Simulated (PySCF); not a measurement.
Start geometry of `C(=C)(C(N)=O)F` from GFN2-xTB (Å):
```
atom  x, y, z in Å
C1    -1.806    0.189    0.266
C2    -0.546    0.413   -0.064
F3    -0.168    1.598   -0.608
C4     0.562   -0.574    0.120
N5     1.773   -0.139   -0.284
O6     0.364   -1.672    0.594
H7    -2.064   -0.762    0.694
H8    -2.577    0.923    0.120
H9     2.566   -0.751   -0.190
H10    1.905    0.779   -0.671
```

Problem. What comes out of this run: PySCF, LC-wPBE/def2-SVP geometry optimisation, gas phase?

Solution. 
```
atom  x, y, z in Å
C1    -1.7819    0.2514    0.3464
C2    -0.5111    0.4325    0.0330
F3    -0.0583    1.5744   -0.5115
C4     0.5459   -0.6155    0.2505
N5     1.7853   -0.2485   -0.1452
O6     0.2707   -1.6875    0.7410
H7    -2.0623   -0.7065    0.7845
H8    -2.5287    1.0275    0.1771
H9     2.5404   -0.9099   -0.0252
H10    1.9604    0.6606   -0.5472
```

The energy falls by 0.45 kcal/mol over 7 energy and gradient evaluations, the largest force component goes from 0.0127 to 1.5e-04 Eh/bohr, and the atoms move by 0.019 Å rms after alignment. Among the bonds, C1–H7 and C1–H8 change most and about equally (+0.015 to +0.016 Å). Bonds longer at the end by more than 0.005 Å: 4 of 9; shorter: 1. Rotational constants go from 5548, 3577, 2175 to 5515, 3611, 2182 MHz. The orientation of the end geometry is arbitrary; only internal coordinates are fixed.

The run used 104 basis functions and 47 SCF cycles in all. Time: 66 s; peak memory 0.52 GiB. Hardware: one thread, Intel Xeon Platinum 8259CL at 2.50 GHz (x86_64), on a shared host.

LC-wPBE/def2-SVP frequencies: not computed here. One conformer, not necessarily the lowest.
